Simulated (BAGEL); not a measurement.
# A workflow on C3H6 (propene)

Aim: a series of 15 runs (PBE0/def2-SVP, RI-MP2/def2-SVP) of C3H6. 

Program for the calculation: BAGEL 1.2.2.

1 further run of the same task is left out (set aside as unsound or not needed).

### Step 1. The system as given

The species is C3H6 (9 atoms), meant as a singlet with charge 0. As SMILES, `C=CC`. One bond was lengthened or shortened from a relaxed shape.

Bond lengths: C1–C2 1.325 Å, C2–C3 1.266 Å, C1–H4 1.086 Å, C1–H5 1.084 Å, C2–H6 1.088 Å, C3–H7 1.095 Å, C3–H8 1.095 Å, C3–H9 1.092 Å. Some angles: C1–C2–C3 125.1°, C1–C2–H6 118.7°, C3–C2–H6 116.2°, C2–C1–H4 121.4°, C2–C1–H5 121.6°, C2–C3–H7 111.0°, C2–C3–H8 111.0°, C2–C3–H9 111.5°, H4–C1–H5 117.0°, H7–C3–H8 106.6°.

### Step 2. A single-point energy at PBE0/def2-SVP (density fitting with svp-jkfit) (run 1)

Contents of job.json:

```json
{ "bagel": [

{
  "title": "molecule",
  "basis": "svp",
  "df_basis": "svp-jkfit",
  "angstrom": true,
  "geometry": [
    { "atom": "C", "xyz": [   -1.041324,    0.432641,   -0.414665 ] },
    { "atom": "C", "xyz": [    0.245676,    0.144841,   -0.281865 ] },
    { "atom": "C", "xyz": [    0.744900,   -0.543600,    0.656400 ] },
    { "atom": "H", "xyz": [   -1.776724,    0.081241,    0.302935 ] },
    { "atom": "H", "xyz": [   -1.407424,    1.028341,   -1.242665 ] },
    { "atom": "H", "xyz": [    0.945076,    0.520041,   -1.026765 ] },
    { "atom": "H", "xyz": [    1.261600,   -1.425300,    0.264300 ] },
    { "atom": "H", "xyz": [    1.490400,    0.033400,    1.212800 ] },
    { "atom": "H", "xyz": [   -0.021900,   -0.879100,    1.357300 ] }
  ]
},
{ "title": "ks", "xc_func": "pbe0" },
{ "title": "print", "file": "orbitals.molden", "orbitals": true }

]}
```

On the command line:

```
BAGEL_NUM_THREADS=1 BAGEL job.json > job.out
```

The program printed:

```text
* using 1 threads per process

  ===============================================================
  ===============================================================

  *** Geometry ***

  { "atom" : "C", "xyz" : [     -1.967817,      0.817573,     -0.783603 ] },
  { "atom" : "C", "xyz" : [      0.464260,      0.273710,     -0.532648 ] },
  { "atom" : "C", "xyz" : [      1.407657,     -1.027255,      1.240416 ] },
[... 5 lines of this table left out ...]
  { "atom" : "H", "xyz" : [     -0.041385,     -1.661258,      2.564925 ] },

  Number of auxiliary basis functions:      333

  Since a DF basis is specified, we compute 2- and 3-index integrals:
    o Being stored without compression. Storage requirement is 0.014 GB

  Number of basis functions:       72
  Number of electrons      :       24

    * METHOD: MOLECULE                             0.06

  *** Kohn-Sham DFT ***

    * Removing 16039 points whose weight is below 1.00e-10
    * Grid points: 118115

  === Nuclear Repulsion ===
    74.9464415772

       - DIIS with orbital gradients will be used.

  === KS iteration (pbe0 / svp) ===
      0        -92.79030189          0.15761558           0.14
      1        -98.80978638          0.13873546           0.14
      2        -96.10030993          0.16527783           0.13
[... 14 lines of this table left out ...]
     17       -117.62206476          0.00000001           0.13
    * SCF iteration converged.

    * Permanent dipole moment:
           (   -0.232885,     0.093949,    -0.088401) a.u.

    * METHOD: KS                                   2.79

    * METHOD: PRINT                                0.01

  ===============================================================
```

Run time: 3 s. Hardware: 1 thread of AMD EPYC 9R45 (Zen 5), shared host; peak memory 0.38 GiB.

### Step 3. Bond 3-2 at 1.490 A: the energy at RI-MP2/def2-SVP (density fitting with svp-jkfit) (run 2)

Contents of input.json:

```json
{ "bagel": [

{
  "title": "molecule",
  "basis": "svp",
  "df_basis": "svp-jkfit",
  "angstrom": true,
  "geometry": [
    { "atom": "C", "xyz": [   -1.129396,    0.554095,   -0.580193 ] },
    { "atom": "C", "xyz": [    0.157604,    0.266295,   -0.447393 ] },
    { "atom": "C", "xyz": [    0.744900,   -0.543600,    0.656400 ] },
    { "atom": "H", "xyz": [   -1.864796,    0.202695,    0.137407 ] },
    { "atom": "H", "xyz": [   -1.495496,    1.149795,   -1.408193 ] },
    { "atom": "H", "xyz": [    0.857004,    0.641495,   -1.192293 ] },
    { "atom": "H", "xyz": [    1.261600,   -1.425300,    0.264300 ] },
    { "atom": "H", "xyz": [    1.490400,    0.033400,    1.212800 ] },
    { "atom": "H", "xyz": [   -0.021900,   -0.879100,    1.357300 ] }
  ]
},
{
  "title": "hf"
},
{
  "title": "mp2",
  "ncore": 3
}

]}
```

On the command line:

```
BAGEL_NUM_THREADS=1 BAGEL input.json > input.out
```

The program printed:

```text
* using 1 threads per process

  ===============================================================
  ===============================================================

  *** Geometry ***

  { "atom" : "C", "xyz" : [     -2.134249,      1.047088,     -1.096406 ] },
  { "atom" : "C", "xyz" : [      0.297828,      0.503225,     -0.845450 ] },
  { "atom" : "C", "xyz" : [      1.407657,     -1.027255,      1.240416 ] },
[... 5 lines of this table left out ...]
  { "atom" : "H", "xyz" : [     -0.041385,     -1.661258,      2.564925 ] },

[... 23 lines left out ...]
    * SCF iteration converged.
[... 1 line left out ...]
    * Permanent dipole moment:
[... 2 lines left out ...]
    * METHOD: HF                                   0.16

  *** RHF ***

  === Nuclear Repulsion ===
    70.9982696530

      * DIIS with orbital gradients will be used.

  === RHF iteration (svp) ===
      0       -116.98990046          0.00000000           0.01
    * SCF iteration converged.

    * Permanent dipole moment:
           (   -0.126722,     0.053560,    -0.051889) a.u.

  === DF-MP2 calculation ===

    * freezing 3 orbitals
    * 3-index integral transformation done
    * assembly done

      MP2 correlation energy:   -0.4164693790      0.01

      MP2 total energy:       -117.4063698351

    * METHOD: MP2                                  0.03

  ===============================================================
```

Wall time 0.4 s (1 thread of AMD EPYC 9R45 (Zen 5), shared host); peak memory 0.15 GiB.

Runs 3 to 10 aren't shown in full; the table further down has their settings and results.

### Step 4. Bond 3-2 at 2.830 A: a single-point energy at PBE0/def2-SVP (density fitting with svp-jkfit) (run 11)

Contents of calc.json:

```json
{ "bagel": [

{
  "title": "molecule",
  "basis": "svp",
  "df_basis": "svp-jkfit",
  "angstrom": true,
  "geometry": [
    { "atom": "C", "xyz": [   -1.657951,    1.282984,   -1.573585 ] },
    { "atom": "C", "xyz": [   -0.370951,    0.995184,   -1.440785 ] },
    { "atom": "C", "xyz": [    0.744900,   -0.543600,    0.656400 ] },
    { "atom": "H", "xyz": [   -2.393351,    0.931584,   -0.855985 ] },
    { "atom": "H", "xyz": [   -2.024051,    1.878684,   -2.401585 ] },
    { "atom": "H", "xyz": [    0.328449,    1.370384,   -2.185685 ] },
    { "atom": "H", "xyz": [    1.261600,   -1.425300,    0.264300 ] },
    { "atom": "H", "xyz": [    1.490400,    0.033400,    1.212800 ] },
    { "atom": "H", "xyz": [   -0.021900,   -0.879100,    1.357300 ] }
  ]
},
{
  "title": "ks",
  "xc_func": "pbe0"
},
{
  "title": "print",
  "file": "orbitals.molden",
  "orbitals": true
}

]}
```

On the command line:

```
BAGEL_NUM_THREADS=1 BAGEL calc.json > calc.out
```

The program printed:

```text
* using 1 threads per process

  ===============================================================
  ===============================================================

  *** Geometry ***

  { "atom" : "C", "xyz" : [     -3.133073,      2.424488,     -2.973645 ] },
  { "atom" : "C", "xyz" : [     -0.700996,      1.880625,     -2.722689 ] },
  { "atom" : "C", "xyz" : [      1.407657,     -1.027255,      1.240416 ] },
[... 5 lines of this table left out ...]
  { "atom" : "H", "xyz" : [     -0.041385,     -1.661258,      2.564925 ] },

  Number of auxiliary basis functions:      333

  Since a DF basis is specified, we compute 2- and 3-index integrals:
    o Being stored without compression. Storage requirement is 0.014 GB

  Number of basis functions:       72
  Number of electrons      :       24

    * METHOD: MOLECULE                             0.06

  *** Kohn-Sham DFT ***

    * Removing 13360 points whose weight is below 1.00e-10
    * Grid points: 120794

  === Nuclear Repulsion ===
    58.3407166492

       - DIIS with orbital gradients will be used.

  === KS iteration (pbe0 / svp) ===
      0        -90.10051072          0.11901868           0.14
      1        -72.69263065          0.12607547           0.14
      2        -85.09904590          0.14328445           0.14
[... 29 lines of this table left out ...]
     32       -117.48085342          0.00000001           0.14
    * SCF iteration converged.

    * Permanent dipole moment:
           (    0.003620,     0.025363,    -0.039978) a.u.

    * METHOD: KS                                   4.94

    * METHOD: PRINT                                0.01

  ===============================================================
```

It took 5.4 s on 1 thread of AMD EPYC 9R45 (Zen 5), shared host; peak memory 0.39 GiB.

Runs 12 to 14 aren't shown in full; the table further down has their settings and results.

### Step 5. Bond 3-2 at 4.171 A: a single-point energy at PBE0/def2-SVP (density fitting with svp-jkfit) (run 15)

Contents of calc.json:

```json
{ "bagel": [

{
  "title": "molecule",
  "basis": "svp",
  "df_basis": "svp-jkfit",
  "angstrom": "true",
  "geometry": [
    { "atom": "C", "xyz": [   -2.186546,    2.011928,   -2.567050 ] },
    { "atom": "C", "xyz": [   -0.899546,    1.724128,   -2.434250 ] },
    { "atom": "C", "xyz": [    0.744900,   -0.543600,    0.656400 ] },
    { "atom": "H", "xyz": [   -2.921946,    1.660528,   -1.849450 ] },
    { "atom": "H", "xyz": [   -2.552646,    2.607628,   -3.395050 ] },
    { "atom": "H", "xyz": [   -0.200146,    2.099328,   -3.179150 ] },
    { "atom": "H", "xyz": [    1.261600,   -1.425300,    0.264300 ] },
    { "atom": "H", "xyz": [    1.490400,    0.033400,    1.212800 ] },
    { "atom": "H", "xyz": [   -0.021900,   -0.879100,    1.357300 ] }
  ]
},
{
  "title": "ks",
  "xc_func": "pbe0"
},
{
  "title": "print",
  "file": "orbitals.molden",
  "orbitals": "true"
}

]}
```

On the command line:

```
BAGEL_NUM_THREADS=1 BAGEL calc.json > calc.out
```

The program printed:

```text
* using 1 threads per process

  ===============================================================
  ===============================================================

  *** Geometry ***

  { "atom" : "C", "xyz" : [     -4.131973,      3.801993,     -4.851021 ] },
  { "atom" : "C", "xyz" : [     -1.699896,      3.258130,     -4.600066 ] },
  { "atom" : "C", "xyz" : [      1.407657,     -1.027255,      1.240416 ] },
[... 5 lines of this table left out ...]
  { "atom" : "H", "xyz" : [     -0.041385,     -1.661258,      2.564925 ] },

  Number of auxiliary basis functions:      333

  Since a DF basis is specified, we compute 2- and 3-index integrals:
    o Being stored without compression. Storage requirement is 0.014 GB

  Number of basis functions:       72
  Number of electrons      :       24

    * METHOD: MOLECULE                             0.06

  *** Kohn-Sham DFT ***

    * Removing 12492 points whose weight is below 1.00e-10
    * Grid points: 121662

  === Nuclear Repulsion ===
    52.7358824764

       - DIIS with orbital gradients will be used.

  === KS iteration (pbe0 / svp) ===
      0        -89.59267559          0.11279025           0.15
      1        -69.09931685          0.10904869           0.14
      2        -83.13703913          0.14106310           0.14
[... 27 lines of this table left out ...]
     30       -117.40572207          0.00000000           0.13
    * SCF iteration converged.

    * Permanent dipole moment:
           (    0.041805,     0.005031,    -0.017965) a.u.

    * METHOD: KS                                   4.62

    * METHOD: PRINT                                0.01

  ===============================================================
```

Run time: 5.1 s. Hardware: 1 thread of AMD EPYC 9R45 (Zen 5), shared host; peak memory 0.39 GiB.

### Step 6. The series

```tsv
run	level	frozen core orbitals	partner	energy (Eh)	dipole moment (D)	HOMO energy (eV)	LUMO energy (eV)	wall time
1	PBE0/def2-SVP (density fitting with svp-jkfit)	–	bond 3-2 at 1.266 A	-117.622065	0.68	-6.92	0.76	3 s
2	RI-MP2/def2-SVP (density fitting with svp-jkfit)	3	bond 3-2 at 1.490 A	-117.406370	–	–	–	0.4 s
3	PBE0/def2-SVP (density fitting with svp-jkfit)	–	bond 3-2 at 1.490 A	-117.668820	0.42	-7.31	0.71	3.3 s
4	RI-MP2/def2-SVP (density fitting with svp-jkfit)	3	bond 3-2 at 1.713 A	-117.387132	–	–	–	0.4 s
5	PBE0/def2-SVP (density fitting with svp-jkfit)	–	bond 3-2 at 1.713 A	-117.649344	0.27	-7.54	0.65	3 s
6	RI-MP2/def2-SVP (density fitting with svp-jkfit)	3	bond 3-2 at 2.011 A	-117.335070	–	–	–	0.4 s
7	PBE0/def2-SVP (density fitting with svp-jkfit)	–	bond 3-2 at 2.011 A	-117.598028	0.18	-7.70	0.59	3.3 s
8	RI-MP2/def2-SVP (density fitting with svp-jkfit)	3	bond 3-2 at 2.384 A	-117.273261	–	–	–	0.4 s
9	PBE0/def2-SVP (density fitting with svp-jkfit)	–	bond 3-2 at 2.384 A	-117.536207	0.14	-7.56	-1.24	4.8 s
10	RI-MP2/def2-SVP (density fitting with svp-jkfit)	3	bond 3-2 at 2.830 A	-117.220843	–	–	–	0.46 s
11	PBE0/def2-SVP (density fitting with svp-jkfit)	–	bond 3-2 at 2.830 A	-117.480853	0.12	-6.76	-2.72	5.4 s
12	RI-MP2/def2-SVP (density fitting with svp-jkfit)	3	bond 3-2 at 3.426 A	-117.186123	–	–	–	0.4 s
13	PBE0/def2-SVP (density fitting with svp-jkfit)	–	bond 3-2 at 3.426 A	-117.435280	0.11	-6.15	-3.75	4.2 s
14	RI-MP2/def2-SVP (density fitting with svp-jkfit)	3	bond 3-2 at 4.171 A	-117.185627	–	–	–	0.46 s
15	PBE0/def2-SVP (density fitting with svp-jkfit)	–	bond 3-2 at 4.171 A	-117.405722	0.12	-5.76	-4.34	5.1 s
```

### Step 7. Results

```
                                  quantity          value
 bond 3-2 at 4.171 A, run 15: total energy  -117.40572 Eh
bond 3-2 at 4.171 A, run 15: dipole moment         0.12 D
  bond 3-2 at 4.171 A, run 15: HOMO energy       -5.76 eV
  bond 3-2 at 4.171 A, run 15: LUMO energy       -4.34 eV
bond 3-2 at 4.171 A, run 15: HOMO–LUMO gap        1.42 eV
```

In words: In runs 10, 11, 12, 13, 14, 15 a closed-shell determinant meets a far-stretched bond, which it describes badly. All runs together took 35 s, the longest 5.4 s.
